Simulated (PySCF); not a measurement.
Method used: core-valence-separated Tamm–Dancoff BHandHLYP/aug-pcX-1 (pcseg-1 on H) in PySCF, non-relativistic, gas phase, PBE0-D3(BJ)/def2-SVP geometry. No empirical shift is added; at this level the pattern usually sits a few eV under experiment.

Main lines of an unknown, eV (oscillator strength): C K: 281.8 (0.064), 282.4 (0.044), 285.0 (0.078), 286.4 (0.031), 286.9 (0.022); O K: 529.2 (0.039), 532.5 (0.016), 533.4 (0.025), 534.2 (0.008), 535.7 (0.007). Listed: the first five lines at most of each edge with a tenth or more of its strongest line's intensity; roots within 0.03 eV on the same or equivalent atoms are summed. Only the lowest roots were sought, and the top ones are left out.

Question: Which candidate gives them?
A. `C=C(O)C=O`
B. `O=COC=C`
C. `O=C1CCO1`
D. `C=CC(=O)O`

Answer: D. 

- `C=CC(=O)O`: C K: 281.8 (0.064), 282.4 (0.044), 285.0 (0.078), 286.4 (0.031), 286.9 (0.022); O K: 529.2 (0.039), 532.5 (0.016), 533.4 (0.025), 534.2 (0.008), 535.7 (0.007). First C line listed at 281.8 eV, hole on the terminal =CH2 carbon (1s→π*); first O line listed at 529.2 eV, hole on the acid carbonyl oxygen (1s→π*).
- `C=COC=O`: C K: 282.7 (0.057), 284.2 (0.066), 284.9 (0.086), 285.9 (0.010), 286.3 (0.027); O K: 529.3 (0.047), 533.2 (0.021), 534.7 (0.009), 535.1 (0.006). First C line listed at 282.7 eV, hole on the terminal =CH2 carbon (1s→π*); first O line listed at 529.3 eV, hole on the ester carbonyl oxygen (1s→π*).
- `C=C(O)C=O`: C K: 282.0 (0.054), 283.1 (0.072), 284.1 (0.047), 286.1 (0.010), 286.7 (0.029); O K: 528.4 (0.049), 532.3 (0.006), 533.7 (0.013), 535.0 (0.010), 535.2 (0.016). First C line listed at 282.0 eV, hole on the terminal =CH2 carbon (1s→π*); first O line listed at 528.4 eV, hole on the aldehyde oxygen (1s→π*).
- `O=C1CCO1`: C K: 285.2 (0.086), 285.9 (0.011), 286.2 (0.013), 286.7 (0.017), 286.7 (0.067); O K: 529.7 (0.046), 532.9 (0.023), 533.7 (0.041), 534.3 (0.006). First C line listed at 285.2 eV, hole on the ester carbonyl carbon (1s→π*); first O line listed at 529.7 eV, hole on the ester carbonyl oxygen (1s→π*).

One conformer each; other structures than these candidates weren't tested.

The values belong to the conformer `[CH2:1]=[CH:2][C:3](=[O:4])[OH:5]`: C1–C2–C3–O4 0°, H–O5–C3–C2 180°.

Run times: 4 timed runs behind this (inputs of 9 atoms) took 8.1 to 28 s of wall time each, on one thread of Arm Neoverse V1 or Intel Xeon at 2.6 GHz (where recorded). Some hosts were shared, so the times are rough.
